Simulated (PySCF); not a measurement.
C3H4S2.
SMILES with atom numbers: `[CH3:1][S:2][CH:3]=[C:4]=[S:5]` (hydrogens: H6, H7, H8 on C1; H9 on C3)

A linear-response calculation (PySCF, def2-SVPD basis, gas phase, vertical, core orbitals frozen in the response) gave these numbers; the functional is withheld.

Orbital energies (eV): HOMO-3 -9.91, HOMO-2 -9.17, HOMO-1 -8.15, HOMO -5.82, LUMO -2.57, LUMO+1 0.09, LUMO+2 0.29.

| state | E (eV) | f | main configurations (H = HOMO, L = LUMO) |
| --- | --- | --- | --- |
| S1 | 1.66 | 0.0001 | H→L (99%) |
| S2 | 4.10 | 0.0004 | H-1→L (97%) |
| S3 | 4.87 | 0.0032 | H→L+2 (85%), H→L+1 (8%) |
| S4 | 5.08 | 0.081 | H→L+1 (65%), H-2→L (25%) |
| S5 | 5.25 | 0.014 | H→L+3 (96%) |
| S6 | 5.89 | 0.0017 | H→L+4 (95%) |

Triplets, Tamm–Dancoff:

```csv
state,E (eV),λ (nm),"main configurations (H = HOMO, L = LUMO)"
T1,1.29,964.1,H→L (98%)
T2,3.61,343.4,H→L+1 (90%)
T3,3.72,333.6,H-2→L (89%)
T4,3.79,327.0,H-1→L (93%)
```

Vertical ionisation energy by ΔSCF with the same functional: 7.75 eV. Mean static polarisability: 82.5 au.

Problem. Name the functional.
A. wB97X-D
B. PBE0
C. HF
D. PBE

Solution. B. PBE0 is a global hybrid with 25% exact exchange. In this run −ε(HOMO) = 5.82 eV differs from the ΔSCF value by -1.93 eV, and S1 differs from the orbital gap of 3.25 eV by -1.59 eV. The ratio −ε(HOMO)/IP is 0.75. Usual ranges for neutral molecules in this basis: 0.7 to 0.83 with PBE0, 0.5 to 0.7 with PBE, 0.89 to 0.99 with wB97X-D; Hartree–Fock can't fall below 1, since the ion's relaxation only lowers the ΔSCF value. The other options: PBE, a GGA without exact exchange; HF, time-dependent Hartree–Fock, 100% exact exchange; wB97X-D, range-separated, 22% exact exchange at short range and 100% at long range (ω = 0.2 bohr⁻¹).

The calculation used PySCF 2.14.0, density-fitted response routines, TDDFT PBE0/def2-SVPD, vertical, gas phase, core orbitals frozen in the response. The structure is a single PBE0-D3(BJ)/def2-SVP conformer in the gas phase; no vibrational or solvent corrections.

Shape of the structure used: `[CH3:1][S:2][CH:3]=[C:4]=[S:5]`: C1–S2–C3–C4 2°.

Timing: the TDDFT PBE0/def2-SVPD run behind this (9 atoms in its input) took 34 s of wall time on one thread (processor not recorded).
